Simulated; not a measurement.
Reaction: C2H4 (ethene, SMILES C=C) → C2H4+ (parent SMILES C=C, doublet) + e-
Each species at its own B3LYP-D3(BJ)/def2-TZVP minimum.

Quantity: adiabatic ionisation energy (0 K, harmonic B3LYP-D3(BJ) zero-point energies), in eV. UHF or UKS for unpaired electrons; spin-orbit terms are left out. CBS(X,Y): correlation extrapolated as X^-3, Hartree-Fock from the larger set (Q,5: extrapolated as (X+1)exp(-9√X)). A bracket is a step between two methods taken in the basis named. Functionals run without relativity, which enters their misses. Double hybrids freeze cores in their MP2 part. '+ core + X2C': CCSD(T) terms for core correlation (cc-pwCVTZ) and scalar relativity (cc-pVTZ-DK).

Measured: 10.51 eV (CCCBDB table in ASE).

**Question.** What does PBE/def2-TZVPD give here, and how do the other levels compare?

**Answer.** PBE gives 10.28 eV, 0.23 eV below it. Errors of the others: r2SCAN/def2-TZVPD -0.35; B3LYP/def2-TZVPD -0.23; PBE0/def2-TZVPD -0.30; wB97M-V/def2-TZVPD -0.27; B2PLYP/def2-TZVPD -0.24; CCSD(T)/CBS(cc-pVQZ,cc-pV5Z) + core + X2C 0.01; CCSD(T)/CBS(cc-pVQZ,cc-pV5Z) + [CCSDT(Q) - CCSD(T)]/cc-pVTZ + core + X2C 0.00 eV. Nearer than PBE: CCSD(T)/CBS(cc-pVQZ,cc-pV5Z) + core + X2C, CCSD(T)/CBS(cc-pVQZ,cc-pV5Z) + [CCSDT(Q) - CCSD(T)]/cc-pVTZ + core + X2C.
